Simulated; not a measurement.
Spin states of C2H2 (C#C). Each multiplicity (1, 3) was relaxed separately, from its own r2SCANh/def2-TZVP geometry; that of the singlet:

```xyz
4

C     -0.5276     0.0590    -0.2754
C      0.5278    -0.0588     0.2753
H     -1.4649     0.1636    -0.7643
H      1.4647    -0.1637     0.7645
```

Charge 0. Energies are electronic, without zero-point terms. Only these multiplicities were tried. The multiplicity alone is fixed; the spatial state is the one that the search reached.

Results with frozen-core MP2/def2-TZVP (restricted for the singlet, unrestricted otherwise):

```json
[
 {"state": "singlet", "ΔE (kcal/mol)": "0.0", "<S²> of the reference": "0.00", "point group": "D∞h", "bonding": "same bonds", "Hessian": "minimum"},
 {"state": "triplet", "ΔE (kcal/mol)": "96.4", "<S²> of the reference": "2.01", "point group": "C2v", "bonding": "same bonds", "Hessian": "minimum"}
]
```

- singlet: Bond lengths (Å): C1–C2 1.212, C1–H3 1.064, C2–H4 1.064; angles (°): C2–C1–H3 180.0, C1–C2–H4 180.0.
- triplet: Distances (Å): C1–C2 1.331, C1–H3 1.089, C2–H4 1.089; angles (°): C2–C1–H3 127.8, C1–C2–H4 127.8.
